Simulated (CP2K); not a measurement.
# C3H8O (methoxyethane): PBE/DZVP-MOLOPT-SR-GTH (core potential)

What is the energy change on altering one bond length of C3H8O (methoxyethane) at PBE/DZVP-MOLOPT-SR-GTH (core potential)? 

The results are computed with CP2K 2026.2.

1 further run of the same task is left out (set aside as unsound or not needed).

## 1. The system as given

The species is C3H8O (12 atoms), meant as a singlet with charge 0. As SMILES, `CCOC`. The shape is that of a PBE0-D4/def2-TZVP optimisation. This is one conformer, not always the lowest.

Bond lengths: C1–C2 1.507 Å, C2–O3 1.405 Å, O3–C4 1.399 Å, C1–H5 1.092 Å, C1–H6 1.092 Å, C1–H7 1.092 Å, C2–H8 1.102 Å, C2–H9 1.102 Å, C4–H10 1.090 Å, C4–H11 1.100 Å, C4–H12 1.100 Å. Some angles: C1–C2–O3 108.9°, C2–O3–C4 112.4°, C1–C2–H8 110.6°, C1–C2–H9 110.6°, O3–C2–H8 109.9°, O3–C2–H9 109.9°, C2–C1–H5 110.6°, C2–C1–H6 110.6°, C2–C1–H7 110.4°, O3–C4–H10 107.7°.

## 2. A single-point energy at PBE/DZVP-MOLOPT-SR-GTH (core potential)

run.inp reads:

```
&GLOBAL
    PROJECT run
    RUN_TYPE ENERGY
    PRINT_LEVEL MEDIUM
&END

&FORCE_EVAL
    METHOD Quickstep
    &DFT
        BASIS_SET_FILE_NAME BASIS_MOLOPT
        POTENTIAL_FILE_NAME GTH_POTENTIALS
        &QS
            METHOD GPW
            EPS_DEFAULT 1.0E-10
        &END
        &MGRID
            CUTOFF 400
            REL_CUTOFF 50
            NGRIDS 4
        &END
        ! isolated system
        &POISSON
            PERIODIC NONE
            POISSON_SOLVER MULTIPOLE
        &END
        ! self-consistent field
        &SCF
            SCF_GUESS ATOMIC
            EPS_SCF 1.0E-06
            MAX_SCF 80
            ADDED_MOS 5
            &DIAGONALIZATION
                ALGORITHM STANDARD
            &END
            &MIXING
                METHOD DIRECT_P_MIXING
                ALPHA 0.4
            &END
        &END
        &XC
            &XC_FUNCTIONAL PBE
            &END
        &END
        ! extra output
        &PRINT
            &MOMENTS
                PERIODIC F
                REFERENCE COM
                MAX_MOMENT 1
            &END
            &MO ON
                ENERGIES T
                OCCUPATION_NUMBERS T
                NDIGITS 6
                &EACH
                    QS_SCF 0
                &END
                ADD_LAST NUMERIC
            &END
            &HIRSHFELD OFF
            &END
        &END
    &END
    ! structure
    &SUBSYS
        ! box in angstrom
        &CELL
            ABC 11.9 9.3 10.3
            PERIODIC NONE
        &END
        &COORD
            C     -1.552400     0.504300     0.733800
            C     -0.424200    -0.307900     0.152000
            O      0.626400     0.556900    -0.197600
            C      1.717300    -0.124000    -0.747300
            H     -1.913800     1.234400     0.007100
            H     -1.218500     1.042600     1.623000
            H     -2.383900    -0.145800     1.014400
            H     -0.764400    -0.862800    -0.737000
            H     -0.068400    -1.054400     0.880100
            H      2.482200     0.614500    -0.988900
            H      2.138100    -0.852700    -0.039400
            H      1.438600    -0.660100    -1.666100
        &END
        &TOPOLOGY
            &CENTER_COORDINATES
            &END
        &END
        &KIND C
            BASIS_SET DZVP-MOLOPT-SR-GTH-q4
            POTENTIAL GTH-PBE-q4
        &END
        &KIND O
            BASIS_SET DZVP-MOLOPT-SR-GTH-q6
            POTENTIAL GTH-PBE-q6
        &END
        &KIND H
            BASIS_SET DZVP-MOLOPT-SR-GTH-q1
            POTENTIAL GTH-PBE-q1
        &END
    &END
&END
```

Launch:

```bash
$ OMP_NUM_THREADS=1 cp2k.psmp -i run.inp -o run.out
```

Output:

```text
CP2K| version string:                                       CP2K version 2026.2
[...]
 GLOBAL| Method name                                                        CP2K
[...]
 GLOBAL| Run type                                                         ENERGY
[...]
 DFT| Spin restricted Kohn-Sham (RKS) calculation                            RKS
 DFT| Multiplicity                                                             1
[...]
 DFT| Charge                                                                   0
[...]
 FUNCTIONAL| PBE:
 QS| Method:                                                                 GPW
[...]
 QS| Density cutoff [a.u.]:                                                200.0
[...]
 QS| Relative density cutoff [a.u.]:                                        25.0
[...]
                             - Atoms:                                         12
[...]
                             - Spherical basis functions:                     92
[...]
 Number of electrons:                                                         26
[...]
     1 P_Mix/Diag. 0.40E+00    1.6     0.92146831       -36.6998999480 -3.67E+01
[...]
    13 DIIS/Diag.  0.30E-06    1.7     0.00000023       -37.8318862721 -2.61E-12
  *** SCF run converged in    13 steps ***
[...]
  Overlap energy of the core charge distribution:               0.00000215947473
  Self energy of the core charge distribution:                -92.81502253024964
  Core Hamiltonian energy:                                     28.62705664014150
  Hartree energy:                                              38.02873574392360
  Exchange-correlation energy:                                -11.67265828539861
  Total energy:                                               -37.83188627210842
[...]
                     Mulliken Population Analysis
 #  Atom  Element  Kind  Atomic population                           Net charge
       1     C        1          4.271908                             -0.271908
       2     C        1          4.077645                             -0.077645
       3     O        2          6.145876                             -0.145876
       4     C        1          4.180431                             -0.180431
       5     H        3          0.912815                              0.087185
       6     H        3          0.912783                              0.087217
       7     H        3          0.912662                              0.087338
       8     H        3          0.914562                              0.085438
       9     H        3          0.914543                              0.085457
      10     H        3          0.915169                              0.084831
      11     H        3          0.920828                              0.079172
      12     H        3          0.920779                              0.079221
[...]
  Dipole moment [Debye]
    X= -0.9367614E-01 Y= -0.1123338E+01 Z= -0.9395186E-01  Total=      1.1311456
 ENERGY| Total FORCE_EVAL ( QS ) energy [hartree]            -37.831886272108420
[...]
```

It took 24 s on 1 thread of Arm Neoverse V1, shared host; peak memory 0.88 GiB.

## 3. The distorted shape at the same level

mol.inp reads:

```
&GLOBAL
  PROJECT mol
  RUN_TYPE ENERGY
  PRINT_LEVEL MEDIUM
&END

&FORCE_EVAL
  METHOD QUICKSTEP
  &DFT
    BASIS_SET_FILE_NAME BASIS_MOLOPT
    POTENTIAL_FILE_NAME GTH_POTENTIALS
    &QS
      METHOD GPW
      EPS_DEFAULT 1.0E-10
    &END
    &MGRID
      CUTOFF 400
      REL_CUTOFF 50
      NGRIDS 4
    &END
    &POISSON
      PERIODIC NONE
      POISSON_SOLVER MULTIPOLE
    &END
    &SCF
      SCF_GUESS ATOMIC
      EPS_SCF 1.0E-06
      MAX_SCF 80
      ADDED_MOS 3
      &DIAGONALIZATION
        ALGORITHM STANDARD
      &END
      &MIXING
        METHOD BROYDEN_MIXING
        ALPHA 0.3
        NBUFFER 8
      &END
    &END
    &XC
      &XC_FUNCTIONAL PBE
      &END
    &END
    &PRINT
      &MOMENTS
        PERIODIC F
        REFERENCE COM
        MAX_MOMENT 1
      &END
      &MO ON
        ENERGIES T
        OCCUPATION_NUMBERS T
        NDIGITS 6
        &EACH
          QS_SCF 0
        &END
        ADD_LAST NUMERIC
      &END
      &HIRSHFELD OFF
      &END
    &END
  &END
  &SUBSYS
    &CELL
      ABC 11.9 9.5 11.4
      PERIODIC NONE
    &END
    &COORD
      UNIT bohr
      C     -2.3015957     2.1687158     3.4702647
      C     -0.1696067     0.6338803     2.3708221
      O      1.8157396     2.2681154     1.7101738
      C      3.8772418     0.9814009     0.6713913
      H     -2.9845427     3.5484049     2.0970007
      H     -1.6706162     3.1859554     5.1506092
      H     -3.8729030     0.9402049     4.0005219
      H     -0.8124915    -0.4147287     0.6908555
      H      0.5027579    -0.7768003     3.7467316
      H      5.3226933     2.3769637     0.2148335
      H      4.6724385    -0.3956425     2.0091285
      H      2.7185600    -1.2474082    -3.1484727
    &END
    &TOPOLOGY
      &CENTER_COORDINATES
      &END
    &END
    &KIND C
      BASIS_SET DZVP-MOLOPT-SR-GTH-q4
      POTENTIAL GTH-PBE-q4
    &END
    &KIND O
      BASIS_SET DZVP-MOLOPT-SR-GTH-q6
      POTENTIAL GTH-PBE-q6
    &END
    &KIND H
      BASIS_SET DZVP-MOLOPT-SR-GTH-q1
      POTENTIAL GTH-PBE-q1
    &END
  &END
&END
```

Launch:

```bash
$ OMP_NUM_THREADS=1 cp2k.psmp -i mol.inp > mol.out 2>&1
```

Output, cut to the lines that bear on the results:

```text
CP2K| version string:                                       CP2K version 2026.2
[...]
 GLOBAL| Method name                                                        CP2K
[...]
 GLOBAL| Run type                                                         ENERGY
[...]
 DFT| Spin restricted Kohn-Sham (RKS) calculation                            RKS
 DFT| Multiplicity                                                             1
[...]
 DFT| Charge                                                                   0
[...]
 FUNCTIONAL| PBE:
 QS| Method:                                                                 GPW
[...]
 QS| Density cutoff [a.u.]:                                                200.0
[...]
 QS| Relative density cutoff [a.u.]:                                        25.0
[...]
                             - Atoms:                                         12
[...]
                             - Spherical basis functions:                     92
[...]
 Number of electrons:                                                         26
[...]
     1 NoMix/Diag. 0.30E+00    1.7     0.92009900       -36.5761536318 -3.66E+01
[...]
    21 Broy./Diag. 0.30E+00    2.2     0.00000061       -37.6488261139 -5.71E-06
  *** SCF run converged in    21 steps ***
[...]
  Overlap energy of the core charge distribution:               0.00000191852350
  Self energy of the core charge distribution:                -92.81502253024964
  Core Hamiltonian energy:                                     28.39599138326372
  Hartree energy:                                              38.28901293244738
  Exchange-correlation energy:                                -11.51880981789538
  Total energy:                                               -37.64882611391042
[...]
                     Mulliken Population Analysis
 #  Atom  Element  Kind  Atomic population                           Net charge
       1     C        1          4.271239                             -0.271239
       2     C        1          4.065221                             -0.065221
       3     O        2          6.130231                             -0.130231
       4     C        1          4.164851                             -0.164851
[...]
  Dipole moment [Debye]
    X= -0.5815282E+00 Y= -0.8530576E+00 Z=  0.3964649E+00  Total=      1.1059235
 ENERGY| Total FORCE_EVAL ( QS ) energy [hartree]            -37.648826113910417
[...]
```

Wall time 46 s (1 thread of Arm Neoverse V1, shared host); peak memory 1.8 GiB.

## 4. What came out

At PBE/DZVP-MOLOPT-SR-GTH (core potential):

| quantity | value |
| --- | --- |
| first shape: total energy | -37.83189 Eh |
| first shape: dipole moment | 1.13 D |
| first shape: HOMO energy | -5.64 eV |
| first shape: LUMO energy | 2.34 eV |
| first shape: HOMO–LUMO gap | 7.99 eV |
| distorted shape: total energy | -37.64883 Eh |
| distorted shape: dipole moment | 1.11 D |
| distorted shape: HOMO energy | -4.73 eV |
| distorted shape: LUMO energy | -2.27 eV |
| distorted shape: HOMO–LUMO gap | 2.46 eV |
| energy change with the C4–H12 bond stretched from 1.100 to 2.419 Å | 4.981 eV |

**Reading.** One bond (distorted shape) is far stretched, which a spin-restricted single reference describes badly; a broken-symmetry solution may lie lower. With the C4–H12 bond stretched from 1.100 to 2.419 Å the energy rises by 4.98 eV (115 kcal/mol). The first shape isn't relaxed at this level, so the change isn't measured from a minimum. A restricted reference can't describe the breaking bond well at this length.
